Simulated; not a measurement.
**Nudged elastic band run: BFH3N**

Input:

```yaml
crystal:
  periodic: [false, false, false]
  atoms:
    - { symbol: B, position_ang: [0.14597, 0.021251, 0.040421] }
    - { symbol: F, position_ang: [0.226121, -0.452948, 1.287941] }
    - { symbol: H, position_ang: [1.141134, 0.462666, -0.485925] }
    - { symbol: "N", position_ang: [-1.077299, -0.003618, -0.623218] }
    - { symbol: H, position_ang: [-1.921554, -0.368858, -0.200436] }
    - { symbol: H, position_ang: [-1.192471, 0.341508, -1.565084] }
basis:
  gaussian: { orbitals: def2-SVP }
hamiltonian:
  xc: pbe0
  dispersion: d4
neb:
  order_check: false
  images: 7
  f_tol: 0.05
  max_iterations: 60
  final_atoms:
    - { symbol: B, position_ang: [-0.39062973, 0.00734712, -0.23887088] }
    - { symbol: F, position_ang: [2.00089612, -0.08124789, 1.39669738] }
    - { symbol: H, position_ang: [1.22571683, -0.04616852, 0.85299726] }
    - { symbol: "N", position_ang: [-1.53287357, 0.03377167, -0.98631155] }
    - { symbol: H, position_ang: [-2.42245755, -0.31345101, -0.63582213] }
    - { symbol: H, position_ang: [-1.5587511, 0.39974963, -1.93499108] }
  initial_path:
    images:
      - { positions_ang: [[0.14597, 0.021251, 0.040421], [0.226121, -0.452948, 1.287941], [1.141134, 0.462666, -0.485925], [-1.077299, -0.003618, -0.623218], [-1.921554, -0.368858, -0.200436], [-1.192471, 0.341508, -1.565084]] }
      - { positions_ang: [[0.10937599, 0.01643008, 0.0304894], [0.38946679, -0.31385389, 1.27493942], [1.20195563, 0.32461957, -0.34502279], [-1.14334535, -0.00369973, -0.66151224], [-1.95808086, -0.46397639, -0.29397539], [-1.2774712, 0.44048136, -1.55121939]] }
      - { positions_ang: [[0.07278198, 0.01160915, 0.02055779], [0.55281259, -0.17475977, 1.26193783], [1.26277726, 0.18657314, -0.20412057], [-1.2093917, -0.00378146, -0.69980648], [-1.99460772, -0.55909477, -0.38751479], [-1.36247141, 0.53945471, -1.53735479]] }
      - { positions_ang: [[0.03618798, 0.00678823, 0.01062619], [0.71615838, -0.03566566, 1.24893625], [1.32359888, 0.04852671, -0.06321836], [-1.27543805, -0.00386318, -0.73810072], [-2.03113458, -0.65421316, -0.48105418], [-1.44747161, 0.63842807, -1.52349018]] }
      - { positions_ang: [[-0.00040603, 0.00196731, 0.00069458], [0.87950417, 0.10342845, 1.23593467], [1.38442051, -0.08951972, 0.07768386], [-1.3414844, -0.00394491, -0.77639495], [-2.06766144, -0.74933155, -0.57459357], [-1.53247181, 0.73740142, -1.50962558]] }
      - { positions_ang: [[-0.09796196, 0.00331226, -0.05919678], [1.15985216, 0.05725936, 1.27612535], [1.34474459, -0.07868192, 0.27151221], [-1.38933169, 0.00548423, -0.8288741], [-2.15636047, -0.64036141, -0.58990071], [-1.53904163, 0.65298848, -1.61596695]] }
      - { positions_ang: [[-0.19551788, 0.00465722, -0.11908815], [1.44020015, 0.01109028, 1.31631603], [1.30506867, -0.06784412, 0.46534056], [-1.43717898, 0.01491338, -0.88135325], [-2.24505949, -0.53139128, -0.60520785], [-1.54561145, 0.56857553, -1.72230833]] }
      - { positions_ang: [[-0.29307381, 0.00600217, -0.17897951], [1.72054813, -0.03507881, 1.3565067], [1.26539275, -0.05700632, 0.65916891], [-1.48502628, 0.02434253, -0.9338324], [-2.33375852, -0.42242115, -0.62051499], [-1.55218128, 0.48416258, -1.8286497]] }
      - { positions_ang: [[-0.39062973, 0.00734712, -0.23887088], [2.00089612, -0.08124789, 1.39669738], [1.22571683, -0.04616852, 0.85299726], [-1.53287357, 0.03377167, -0.98631155], [-2.42245755, -0.31345101, -0.63582213], [-1.5587511, 0.39974963, -1.93499108]] }
```

Launched with:

```bash
$ dft run input.yaml --threads 1 --pin off --max-ram 2048MiB --backend cpu --events-out ev --progress --plain --runs-dir out
```

Output, in part (warnings, iteration lines, the closing report on the highest movable image, with atoms numbered from 0):

```
NEB end point (image 0): max|allowed force component| = 1.097e-2 eV/Å (the criterion of neb.relax_end_points is 1.000e-2)
NEB end point (image 8): max|allowed force component| = 1.711e-2 eV/Å (the criterion of neb.relax_end_points is 1.000e-2)
NEB iter   1: max|band force component| = 7.979e0 eV/Å  barrier→ = 6.9414 eV  barrier← = 2.3618 eV  Δτ_max = 0.1993 Å  (203 SCF iters)
NEB iter   2: max|band force component| = 3.195e0 eV/Å  barrier→ = 5.6727 eV  barrier← = 1.0931 eV  Δτ_max = 0.1942 Å  (201 SCF iters)
NEB iter   3: max|band force component| = 2.274e0 eV/Å  barrier→ = 5.0789 eV  barrier← = 0.4994 eV  Δτ_max = 0.1973 Å  (186 SCF iters)
NEB iter   4: max|band force component| = 3.887e0 eV/Å  barrier→ = 5.1293 eV  barrier← = 0.5497 eV  Δτ_max = 0.1015 Å  (205 SCF iters)
NEB iter   5: max|band force component| = 2.499e0 eV/Å  barrier→ = 5.1381 eV  barrier← = 0.5585 eV  Δτ_max = 0.0944 Å  (186 SCF iters)
NEB iter   6: max|band force component| = 1.402e0 eV/Å  barrier→ = 4.9589 eV  barrier← = 0.3793 eV  Δτ_max = 0.1006 Å  (185 SCF iters)
NEB iter   7: max|band force component| = 1.267e1 eV/Å  barrier→ = 5.6788 eV  barrier← = 1.0993 eV  Δτ_max = 0.0502 Å  (183 SCF iters)
NEB iter   8: max|band force component| = 5.942e0 eV/Å  barrier→ = 4.8931 eV  barrier← = 0.3136 eV  Δτ_max = 0.1010 Å  (179 SCF iters)
NEB iter   9: max|band force component| = 1.220e0 eV/Å  barrier→ = 4.7634 eV  barrier← = 0.1838 eV  Δτ_max = 0.1499 Å  (181 SCF iters)
NEB iter  10: max|band force component| = 5.337e-1 eV/Å  barrier→ = 4.7295 eV  barrier← = 0.1499 eV  Δτ_max = 0.1203 Å  (179 SCF iters)
NEB iter  11: max|band force component| = 9.760e-1 eV/Å  barrier→ = 4.7091 eV  barrier← = 0.1296 eV  Δτ_max = 0.0610 Å  (178 SCF iters)
NEB iter  12: max|band force component| = 4.229e-1 eV/Å  barrier→ = 4.7134 eV  barrier← = 0.1338 eV  CI = image 3  Δτ_max = 0.1261 Å  (174 SCF iters)
NEB iter  13: max|band force component| = 7.273e-1 eV/Å  barrier→ = 4.7412 eV  barrier← = 0.1616 eV  CI = image 3  Δτ_max = 0.0622 Å  (181 SCF iters)
NEB iter  14: max|band force component| = 1.657e-1 eV/Å  barrier→ = 4.7331 eV  barrier← = 0.1535 eV  CI = image 3  Δτ_max = 0.1170 Å  (178 SCF iters)
NEB iter  15: max|band force component| = 7.202e-1 eV/Å  barrier→ = 4.7328 eV  barrier← = 0.1532 eV  CI = image 3  Δτ_max = 0.0640 Å  (175 SCF iters)
NEB iter  16: max|band force component| = 3.672e-1 eV/Å  barrier→ = 4.7324 eV  barrier← = 0.1528 eV  CI = image 3  Δτ_max = 0.0611 Å  (170 SCF iters)
NEB iter  17: max|band force component| = 1.340e-1 eV/Å  barrier→ = 4.7321 eV  barrier← = 0.1525 eV  CI = image 3  Δτ_max = 0.0427 Å  (167 SCF iters)
NEB iter  18: max|band force component| = 9.519e-2 eV/Å  barrier→ = 4.7320 eV  barrier← = 0.1524 eV  CI = image 3  Δτ_max = 0.0474 Å  (155 SCF iters)
NEB iter  19: max|band force component| = 1.311e-1 eV/Å  barrier→ = 4.7320 eV  barrier← = 0.1524 eV  CI = image 3  Δτ_max = 0.0244 Å  (144 SCF iters)
NEB iter  20: max|band force component| = 2.415e-2 eV/Å  barrier→ = 4.7320 eV  barrier← = 0.1524 eV  CI = image 3  Δτ_max = 0.0000 Å  (309 SCF iters)
Total energy: -4921.00816858 eV, -180.8437146163 hartree
Atom 0 at     0.159389     0.319793    -0.613693 Å, force     0.000203     0.001785     0.001469 eV/Å
Atom 1 at     0.567905    -0.382647     1.184908 Å, force    -0.000338     0.000114     0.000451 eV/Å
Atom 2 at     1.146189     0.116707     0.417919 Å, force     0.001298    -0.001339    -0.000163 eV/Å
Atom 3 at    -1.168052     0.052740    -0.797887 Å, force     0.000412     0.000937    -0.003231 eV/Å
Atom 4 at    -1.726544    -0.414602    -0.089709 Å, force    -0.000457    -0.000212     0.000959 eV/Å
Atom 5 at    -1.656986     0.308010    -1.647839 Å, force    -0.001119    -0.001285     0.000514 eV/Å
Dipole moment:    -0.678658    -0.035334    -0.318488 e Å
```

The forces met the threshold. Neighbouring images differ by up to 2.5 eV, so the band resolves the path poorly. A vibrational analysis at the climbing image gives one clearly imaginary mode, 721i cm⁻¹: a first-order saddle point. The orbitals stay closed-shell, which can raise the energy where a bond breaks towards radicals; this wasn't checked here.

Final band (atoms are numbered from 1 in the order of the input):

```json
{"image": "0", "path coordinate (Å)": "0.00", "energy (eV)": "0.00", "B1–F2 (Å)": "1.34", "B1–H3 (Å)": "1.21", "F2–H3 (Å)": "2.20"}
{"image": "1", "path coordinate (Å)": "0.52", "energy (eV)": "0.46", "B1–F2 (Å)": "1.35", "B1–H3 (Å)": "1.19", "F2–H3 (Å)": "1.97"}
{"image": "2", "path coordinate (Å)": "1.04", "energy (eV)": "3.00", "B1–F2 (Å)": "1.56", "B1–H3 (Å)": "1.21", "F2–H3 (Å)": "1.50"}
{"image": "3", "path coordinate (Å)": "1.57", "energy (eV)": "4.73", "B1–F2 (Å)": "1.97", "B1–H3 (Å)": "1.44", "F2–H3 (Å)": "1.08"}
{"image": "4", "path coordinate (Å)": "2.04", "energy (eV)": "4.62", "B1–F2 (Å)": "2.43", "B1–H3 (Å)": "1.78", "F2–H3 (Å)": "0.96"}
{"image": "5", "path coordinate (Å)": "2.51", "energy (eV)": "4.60", "B1–F2 (Å)": "2.61", "B1–H3 (Å)": "1.85", "F2–H3 (Å)": "0.96"}
{"image": "6", "path coordinate (Å)": "2.99", "energy (eV)": "4.60", "B1–F2 (Å)": "2.75", "B1–H3 (Å)": "1.89", "F2–H3 (Å)": "0.95"}
{"image": "7", "path coordinate (Å)": "3.46", "energy (eV)": "4.59", "B1–F2 (Å)": "2.85", "B1–H3 (Å)": "1.93", "F2–H3 (Å)": "0.95"}
{"image": "8", "path coordinate (Å)": "3.93", "energy (eV)": "4.58", "B1–F2 (Å)": "2.90", "B1–H3 (Å)": "1.95", "F2–H3 (Å)": "0.95"}
```

The run took 2.8 min on 1 thread of Arm Neoverse V1, on a shared host, peak memory 0.11 GiB.
